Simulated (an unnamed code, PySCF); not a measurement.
Species: 1,3-thiazole-4-carbaldehyde, C4H3NOS, charge 0, multiplicity 1. SMILES: c1scc(C=O)n1
Geometry from a B3LYP-D3(BJ)/def2-TZVP (unnamed code) optimisation:
```
C
C 1 1.3706
N 1 1.3750 2 115.22
C 3 1.2936 1 110.89 2 0.00
H 2 1.0770 1 127.19 3 -180.00
H 4 1.0802 3 124.44 1 -180.00
C 1 1.4725 2 125.19 5 0.00
O 7 1.2083 1 124.08 2 0.00
H 7 1.1058 8 122.04 1 -180.00
S 2 1.7045 5 122.87 1 180.00
```
Charge 0, spin multiplicity 1.
Unstable Hartree-Fock reference: O=Cc1cscn1.

Quantity: enthalpy of formation at 298 K (from the atomisation energy, B3LYP-D3(BJ)/def2-TZVP harmonic zero-point and thermal terms from PySCF, and the atoms' enthalpies of formation in the G2/97 table; no spin-orbit terms, and no core term in the frozen-core levels), in kJ/mol. Correlated levels leave the core frozen unless marked. Open shells are spin-unrestricted. No spin-orbit coupling. Non-relativistic unless marked X2C. The coupled-cluster limit lacks core correlation, which all-electron functionals hold. CBS(X,Y): correlation extrapolated as X^-3; Hartree-Fock from the larger set.

| level | program | enthalpy of formation at 298 K (kJ/mol) |
|---|---|---|
| HF/cc-pV(T+d)Z | unnamed code | 1579.6 |

**Question.** Estimate the value at CCSD(T)/CBS(aug-cc-pV(T+d)Z,aug-cc-pV(Q+d)Z) as computed with the unnamed code.

**Answer.** 44.7 kJ/mol, so HF/cc-pV(T+d)Z differs from it by 1534.9 kJ/mol.
